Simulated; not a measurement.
`N#CCOCF` + H₂ → `COCC#N` + H–F  (hydrogenolysis of a C–F bond)

Computed with an electronic-structure code on PBE0-D4/def2-TZVP structures; ΔE is electronic, products minus reactants. CCSD(T)/CBS is the MP2 limit (def2-TZVPP, def2-QZVPP) plus CCSD(T) − MP2 in def2-TZVPP, frozen cores. This one scheme is used for every species. DFT in def2-TZVPP. B3LYP here is the variant with VWN-RPA as its local correlation; programs differ in this. Each species was taken in one conformer, which may not be the lowest.

```tsv
level	ΔE (kJ/mol)	difference from CCSD(T)/CBS
PBE-D4	-67.5	13.0
r2SCAN-D4	-65.4	15.1
PBE0-D4	-74.1	6.4
B3LYP-D4	-69.2	11.3
ωB97X-V	-66.9	13.6
ωB97M-V	-69.7	10.8
B2PLYP	-72.6	7.9
PBE	-67.6	12.9
r2SCAN	-65.5	15.0
PBE0	-74.1	6.4
B3LYP	-69.3	11.2
HF/def2-TZVPP	-73.5	7.0
MP2/def2-TZVPP	-81.5	-1.0
SCS-MP2/def2-TZVPP	-77.5	3.0
CCSD/def2-TZVPP	-78.5	2.0
CCSD(T)/def2-TZVPP	-76.3	4.2
HF/def2-QZVPP	-74.0	6.5
MP2/def2-QZVPP	-84.0	-3.5
SCS-MP2/def2-QZVPP	-80.2	0.3
HF/CBS(def2)	-74.0	6.5
MP2/CBS(def2)	-85.6	-5.1
CCSD/CBS(def2)	-82.7	-2.2
CCSD(T)/CBS	-80.5	0
```

Largest T1 diagnostic among the species: 0.013.

From PBE to PBE0 (25 % exact exchange), in def2-TZVPP and without D4, ΔE moves by −6.5 kJ/mol.

CCSD(T)/CBS has its own doubt, a few kJ/mol and more with outer-core shells, so smaller differences from it don't rank the levels.

Wall-clock times of runs on species here (2 to 10 atoms): B97M-V/def2-TZVPP single point (3 runs), 0.15 to 12 s each on 2 threads; MP2/def2-QZVPP single point, 17 s on 4 threads. The processor was Arm Neoverse V2 (where recorded). Some hosts were shared with other jobs. The program was a development build.
